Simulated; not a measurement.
# triplet AlH3S: levels of theory compared

We compute a comparison of 6 runs (UB2PLYP/STO-3G, UB3LYP/STO-3G, UPBE/STO-3G, USVWN5/STO-3G, UCCSDTQ/STO-3G, UCCSD(T)/STO-3G) of triplet AlH3S. 

The calculation is run with an electronic-structure code.

52 further runs of the same task are left out: 52 set aside as unsound or not needed.

## 1. The system as given

The species is AlH3S (5 atoms), meant as a triplet with charge 0. SMILES of the parent species: `[AlH2][SH]`. The shape is that of a PBE0-D4/def2-TZVP optimisation. That shape belongs to the parent species and isn't relaxed for this state.

Bond lengths: Al1–S2 2.181 Å, Al1–H3 1.579 Å, Al1–H4 1.581 Å, S2–H5 1.344 Å. Angles: Al1–S2–H5 93.7°, S2–Al1–H3 116.5°, S2–Al1–H4 118.9°, H3–Al1–H4 124.6°.

## 2. A single-point energy at UB2PLYP/STO-3G (run 1)

Input file molecule.yaml:

```yaml
crystal:
  periodic: [false, false, false]
  atoms:
    - symbol: Al
      position_ang: [-0.616100, -0.064200, -0.181700]
    - symbol: S
      position_ang: [1.129100, -0.343100, 1.096600]
    - symbol: H
      position_ang: [-1.981700, -0.650100, 0.351100]
    - symbol: H
      position_ang: [-0.441100, 0.696000, -1.556400]
    - symbol: H
      position_ang: [1.959700, 0.287800, 0.249000]
basis:
  gaussian: {orbitals: STO-3G}
magnetization: {spin_polarized: true, initial_magnetization: 2}
hamiltonian: {xc: {name: B2PLYP}}
correlation: {frozen_orbitals: {Al: 5, H: 0, S: 5}}
accuracy: high
```

Command:

```console
$ dft run molecule.yaml --threads 1 --pin off --max-ram 2610MiB --events-out events.jsonl --progress --plain --runs-dir runs
```

The log of the run:

```text
Warning: RAYON_NUM_THREADS=1 ignored (pool sized by the plan → 1); use --threads N
Functional definition: B2PLYP
  name "B2PLYP"
  parameter a = 0.53
  parameter c = 0.27
  exchange = (1 - a)*b88_x + a*exact_x
  correlation = (1 - c)*lyp_c + c*(mp2_os + mp2_ss)
363 factors; integrals over basis functions are off by at most 8.9e-9 eV
mean field evaluation 1: about -17262.9986 eV, gradient 1.1e1 eV
mean field evaluation 2: about -17263.0253 eV, gradient 1.1e1 eV
mean field evaluation 4: about -17264.7197 eV, gradient 8.1e-1 eV
mean field evaluation 8: about -17264.7338 eV, gradient 4.5e-2 eV
mean field evaluation 16: about -17266.0140 eV, gradient 2.6e-1 eV
mean field evaluation 32: about -17265.8654 eV, gradient 2.2e0 eV
mean field -17266.01501893 eV, -634.5143486205 hartree, gradient 1.3e-8 eV, S^2 2.013680; 4 other end points of the search recorded, 0 dependent functions left out
10 core orbitals not correlated: weight in the atoms' cores, before any rotation towards them, 0.999 or more for the frozen orbitals, at most 0.000 for the correlated occupied ones
reference -17266.01503697 eV, -634.5143492835 hartree; 7, 5 occupied and 4, 6 virtual orbitals, 363 factors
second order -1.57254025 eV of doubles, -0.00000000 eV of singles
Total energy: -17266.43962284 eV, -634.5299525263 hartree
```

It took 3.3 s on 1 thread of Arm Neoverse V1, shared host; peak memory 0.14 GiB.

## 3. A single-point energy at UB3LYP/STO-3G (run 2)

Input file job.yaml:

```yaml
basis:
  gaussian: {orbitals: STO-3G}
crystal:
  periodic: [false, false, false]
  atoms:
    - symbol: Al
      position_ang: [-0.616100, -0.064200, -0.181700]
    - symbol: S
      position_ang: [1.129100, -0.343100, 1.096600]
    - symbol: H
      position_ang: [-1.981700, -0.650100, 0.351100]
    - symbol: H
      position_ang: [-0.441100, 0.696000, -1.556400]
    - symbol: H
      position_ang: [1.959700, 0.287800, 0.249000]
magnetization: {spin_polarized: true, initial_magnetization: 2}
hamiltonian: {xc: {name: B3LYP}}
accuracy: high
```

Command:

```console
$ dft run job.yaml --threads 1 --pin off --max-ram 2610MiB --events-out events.jsonl --progress --plain --runs-dir runs
```

The log of the run:

```text
Warning: RAYON_NUM_THREADS=1 ignored (pool sized by the plan → 1); use --threads N
Functional definition: B3LYP
  name "B3LYP"
  parameter a0 = 0.2
  parameter ax = 0.72
  parameter ac = 0.81
  exchange = (1 - a0 - ax)*slater_x + ax*b88_x + a0*exact_x
  correlation = (1 - ac)*vwn_rpa_c + ac*lyp_c
363 factors; integrals over basis functions are off by at most 8.9e-9 eV
mean field evaluation 1: about -17271.6895 eV, gradient 1.3e1 eV
mean field evaluation 2: about -17258.6251 eV, gradient 2.5e1 eV
mean field evaluation 4: about -17274.6243 eV, gradient 5.5e0 eV
mean field evaluation 8: about -17271.3773 eV, gradient 1.3e1 eV
mean field evaluation 16: about -17275.0816 eV, gradient 5.2e-5 eV
mean field evaluation 32: about -17275.0816 eV, gradient 6.6e-7 eV
mean field -17275.08164520 eV, -634.8475409901 hartree, gradient 1.5e-8 eV, S^2 2.001949; 6 other end points of the search recorded, 0 dependent functions left out
reference -17275.08167315 eV, -634.8475420172 hartree; 17, 15 occupied and 4, 6 virtual orbitals, 363 factors
Total energy: -17275.08167315 eV, -634.8475420172 hartree
```

It took 4.8 s on 1 thread of Arm Neoverse V1, shared host; peak memory 0.13 GiB.

Run 3 isn't shown in full; the table further down has it.

## 4. A single-point energy at USVWN5/STO-3G (run 4)

Input file job.yaml:

```yaml
crystal:
  periodic: [false, false, false]
  atoms:
    - {symbol: Al, position_ang: [-0.616100, -0.064200, -0.181700]}
    - {symbol: S, position_ang: [1.129100, -0.343100, 1.096600]}
    - {symbol: H, position_ang: [-1.981700, -0.650100, 0.351100]}
    - {symbol: H, position_ang: [-0.441100, 0.696000, -1.556400]}
    - {symbol: H, position_ang: [1.959700, 0.287800, 0.249000]}
basis:
  gaussian: {orbitals: STO-3G}
total_charge: 0
magnetization: {spin_polarized: true, initial_magnetization: 2}
hamiltonian: {xc: {name: SVWN5}}
accuracy: high
```

Command:

```console
$ dft run job.yaml --threads 1 --pin off --max-ram 2610MiB --events-out events.jsonl --progress --plain --runs-dir runs
```

The log of the run:

```text
Warning: RAYON_NUM_THREADS=1 ignored (pool sized by the plan → 1); use --threads N
Functional definition: SVWN5
  name "SVWN5"
  exchange = slater_x
  correlation = vwn5_c
363 factors; integrals over basis functions are off by at most 8.9e-9 eV
mean field evaluation 1: about -17204.6086 eV, gradient 1.1e1 eV
mean field evaluation 2: about -17186.4446 eV, gradient 2.6e1 eV
mean field evaluation 4: about -17203.9233 eV, gradient 1.1e1 eV
mean field evaluation 8: about -17205.4104 eV, gradient 6.1e0 eV
mean field evaluation 16: about -17206.4273 eV, gradient 5.7e-9 eV
mean field evaluation 32: about -17205.7599 eV, gradient 2.0e0 eV
mean field -17206.42727115 eV, -632.3245392795 hartree, gradient 3.9e-8 eV, S^2 2.000931; 4 other end points of the search recorded, 0 dependent functions left out
reference -17206.42727296 eV, -632.3245393460 hartree; 17, 15 occupied and 4, 6 virtual orbitals, 363 factors
Total energy: -17206.42727296 eV, -632.3245393460 hartree
```

Run time: 2.5 s. Hardware: 1 thread of Arm Neoverse V1, shared host; peak memory 0.11 GiB.

Run 5 isn't shown in full; the table further down has it.

## 5. A single-point energy at UCCSD(T)/STO-3G (run 6)

Input file input.yaml:

```yaml
crystal:
  periodic: [false, false, false]
  atoms:
    - {symbol: Al, position_ang: [-0.616100, -0.064200, -0.181700]}
    - {symbol: S, position_ang: [1.129100, -0.343100, 1.096600]}
    - {symbol: H, position_ang: [-1.981700, -0.650100, 0.351100]}
    - {symbol: H, position_ang: [-0.441100, 0.696000, -1.556400]}
    - {symbol: H, position_ang: [1.959700, 0.287800, 0.249000]}
basis:
  gaussian:
    orbitals: STO-3G
total_charge: 0
magnetization:
  spin_polarized: true
  initial_magnetization: 2
correlation:
  method: ccsd_t
  frozen_orbitals: {Al: 5, H: 0, S: 5}
accuracy: high
scf:
  omitted_lower_state_checks: [cluster_reference, increment]
```

Command:

```console
$ dft run input.yaml --threads 1 --pin off --max-ram 2610MiB --events-out events.jsonl --progress --plain --runs-dir runs
```

The log of the run:

```text
Warning: RAYON_NUM_THREADS=1 ignored (pool sized by the plan → 1); use --threads N
[... 15 lines left out ...]
10 core orbitals not correlated: weight in the atoms' cores, before any rotation towards them, 0.999 or more for the frozen orbitals, at most 0.000 for the correlated occupied ones
[... 36 lines left out ...]
Total energy: -17245.84254738 eV, -633.7730239643 hartree
Checks for a lower state left out: cluster_reference, increment
```

Run time: 0.52 s. Hardware: 1 thread of Arm Neoverse V1, shared host.

## 6. Overview of the runs

```tsv
run	level	frozen core orbitals	energy (Eh)	⟨S²⟩	wall time
1	UB2PLYP/STO-3G	10	-634.529953	2.014	3.3 s
2	UB3LYP/STO-3G	–	-634.847542	2.002	4.8 s
3	UPBE/STO-3G	–	-634.504912	2.002	5.1 s
4	USVWN5/STO-3G	–	-632.324539	2.001	2.5 s
5	UCCSDTQ/STO-3G	10	-633.773213	2.035	26 s
6	UCCSD(T)/STO-3G	10	-633.773024	2.035	0.52 s
```

## 7. Outcome

| quantity | value |
| --- | --- |
| run 6: total energy | -633.77302 Eh |
| run 6: correlation energy (10 core orbitals frozen) | -69.8 mEh |
| run 6: (T) correction | -0.36 mEh |
| run 6: ⟨S²⟩ of the reference determinant | 2.035 |
| run 6: T1 diagnostic | 0.010 |

In words: Totals of different functionals can't be ranked against each other. In runs 1, 2, 3, 4, 5, 6 the basis is minimal, so the values are rough. All runs together took 42 s, the longest 26 s.
